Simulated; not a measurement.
Several starts with the same atoms were relaxed. [ethanol]+. Multiplicity 2 throughout.

Atoms are numbered as in this geometry, which each start damages in one way:

```xyz
9

C     -0.8693     0.2268     0.2046
C      0.3909    -0.3548    -0.4272
O      1.5555     0.3585    -0.0785
H     -1.7419    -0.3246    -0.1335
H     -0.9801     1.2707    -0.0767
H     -0.8165     0.1621     1.2906
H      0.4936    -1.4138    -0.1456
H      0.3339    -0.2917    -1.5161
H      1.6338     0.3667     0.8823
```
Charge +1, spin multiplicity 2.

The numbers are results of r2SCAN0/def2-TZVP, unrestricted, not measurements.

```json
[
 {"": "A", "start": "all coordinates scaled by 1.25", "first stationary point": "minimum", "final structure": "same bonds", "point group": "C1", "ΔE (kcal/mol)": "0.0"},
 {"": "B", "start": "every atom displaced at random, sigma 0.20 A", "first stationary point": "minimum", "final structure": "same bonds; against E: C–C 1.48 against 1.73 Å; C–H 1.09/1.13 against 1.08/1.09 Å; sorted bond angles differing by up to 25°; C–C–O–H torsions 0° against 93°, perhaps another electronic state", "point group": "Cs", "ΔE (kcal/mol)": "1.2"},
 {"": "C", "start": "positions of C2 and O3 exchanged", "first stationary point": "minimum", "final structure": "unit of CH5O + CH held by a long C···H bond of 1.53 Å (total charge +1)", "point group": "C1", "ΔE (kcal/mol)": "81.4"},
 {"": "D", "start": "bond C2-H7 stretched by 0.5 A", "first stationary point": "minimum", "final structure": "same bonds; against E: C–C 1.48 against 1.73 Å; C–H 1.09/1.13 against 1.08/1.09 Å; sorted bond angles differing by up to 25°; C–C–O–H torsions 0° against 93°, perhaps another electronic state", "point group": "Cs", "ΔE (kcal/mol)": "1.2"},
 {"": "E", "start": "every atom displaced at random, sigma 0.10 A", "first stationary point": "minimum", "final structure": "same bonds", "point group": "C1", "ΔE (kcal/mol)": "0.0"},
 {"": "F", "start": "positions of C1 and O3 exchanged", "first stationary point": "minimum of the loosely bound pieces", "final structure": "complex of C2H4 + H2O (closest contact O···H 1.8 Å, total charge +1)", "point group": "C1", "ΔE (kcal/mol)": "6.5"},
 {"": "G", "start": "all coordinates scaled by 0.88", "first stationary point": "minimum", "final structure": "same bonds; against E: C–C 1.48 against 1.73 Å; C–H 1.09/1.13 against 1.08/1.09 Å; sorted bond angles differing by up to 25°; C–C–O–H torsions 0° against 93°, perhaps another electronic state", "point group": "Cs", "ΔE (kcal/mol)": "1.2"},
 {"": "H", "start": "bond C1-H6 stretched by 0.5 A", "first stationary point": "minimum", "final structure": "same bonds; against E: C–C 1.48 against 1.73 Å; C–H 1.09/1.13 against 1.08/1.09 Å; sorted bond angles differing by up to 25°; C–C–O–H torsions 0° against 93°, perhaps another electronic state", "point group": "Cs", "ΔE (kcal/mol)": "1.2"}
]
```

ΔE is the electronic energy of the final structure above the lowest one found. Bonds are judged by distance (1.2 times the sum of covalent radii, 1.32 for bridging hydrogen, 1.5 where pieces are held stiffly; atoms across a flat four-ring of two O, N, S or halogen bridges, and doubly bridged s-block atoms, are not joined). These are local relaxations, not a global search.
C, F: Which piece holds the charge and spin is not read from the run.
F: Distances between the pieces and their soft modes are only loosely converged.
